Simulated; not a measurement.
Compare A (`C1[C@H]2[C@@H]3[C@H]2[C@@H]2[C@H]1[C@H]32`) with its isomer B (`Cc1ccccc1`).

Program: an electronic-structure code. Geometries: PBE0-D4/def2-TZVP. ΔE: electronic, gas phase. CCSD(T)/CBS is the MP2 limit (def2-TZVPP, def2-QZVPP) plus CCSD(T) − MP2 in def2-TZVPP, frozen cores. DFT in def2-TZVPP. B3LYP here is the variant with VWN-RPA as its local correlation; programs differ in this.

A:

Z-matrix (Å, degrees):
```
C
C 1 1.506
C 1 1.506 2 98.8
H 1 1.094 2 112.3 3 -118.5
H 1 1.094 2 112.3 3 118.5
C 2 1.507 1 110.6 3 32.3
C 2 1.507 1 110.6 3 -32.3
H 2 1.083 1 122.1 3 180.0
C 3 1.507 1 110.6 2 -32.3
C 3 1.507 1 110.6 2 32.3
H 3 1.083 1 122.1 2 180.0
H 6 1.080 2 124.6 1 137.7
H 7 1.080 2 124.6 1 -137.7
H 9 1.081 3 124.6 1 -137.7
H 10 1.080 3 124.6 1 137.7
```

B:

Z-matrix (Å, degrees):
```
C
C 1 1.499
H 1 1.092 2 111.4
H 1 1.091 2 111.4 3 120.9
H 1 1.095 2 110.9 3 -119.5
C 2 1.392 1 120.9 3 -148.5
C 2 1.392 1 120.9 3 32.6
C 6 1.387 2 121.0 1 -178.6
H 6 1.085 2 119.3 1 1.6
C 7 1.386 2 121.0 1 178.6
H 7 1.085 2 119.3 1 -1.6
C 8 1.387 6 120.2 2 -0.1
H 8 1.084 6 119.8 2 -179.9
H 10 1.084 7 119.8 2 179.9
H 12 1.084 8 120.3 6 -179.8
```

Question: Which is lower in electronic energy at CCSD(T)/CBS, and by how much? (Best estimate.)

Answer: Computed: B, by 285.8 kJ/mol.

Question: Give E(B) − E(A) in kJ/mol with HF/def2-TZVPP, ωB97M-V, B3LYP-D4, B2PLYP, CCSD/def2-TZVPP, BLYP-D4, CCSD(T)/def2-TZVPP. (An estimate is asked.)

Answer: The calculation gave: HF/def2-TZVPP -332.6, ωB97M-V -272.7, B3LYP-D4 -335.3, B2PLYP -319.0, CCSD/def2-TZVPP -278.8, BLYP-D4 -355.0, CCSD(T)/def2-TZVPP -284.4. None reverses the order clearly.

Question: Does the order hold for the free energy at 298.15 K (harmonic terms from PBE0-D4)? (An estimate is asked.)

Answer: the program gave: Yes: G(B) − G(A) = -298.3 kJ/mol. Modes under 60 cm⁻¹, often nearly free rotors, make the harmonic entropy too high.

Largest T1 diagnostic: 0.010.

From r2SCAN to r2SCAN0 (25 % exact exchange), in def2-TZVPP and without D4, E(B) − E(A) moves by +19.0 kJ/mol. At CCSD(T), def2-SVP lies +6.8 kJ/mol from the extrapolated value and def2-TZVPP +1.4 kJ/mol.

Wall times of runs on species here (15 atoms): CCSD(T)/def2-SVP single point (2 runs), 1.9 to 7 s each; PBE0-D4/def2-TZVPP single point (2 runs), 2.5 to 7.5 s each; BLYP-D4/def2-TZVPP single point (2 runs), 2.4 to 9 s each; B97M-V/def2-TZVPP single point (2 runs), 3.3 to 12 s each; CCSD(T)/def2-TZVPP single point (2 runs), 7.5 to 13 s each; PBE0-D4/def2-TZVP vibrational analysis (2 runs), 3.3 to 3.8 min each. They ran on one NVIDIA H100 GPU, with 2 threads of AMD EPYC 7R13. The hosts and some GPUs were shared, so the times are rough. The program was a development build.
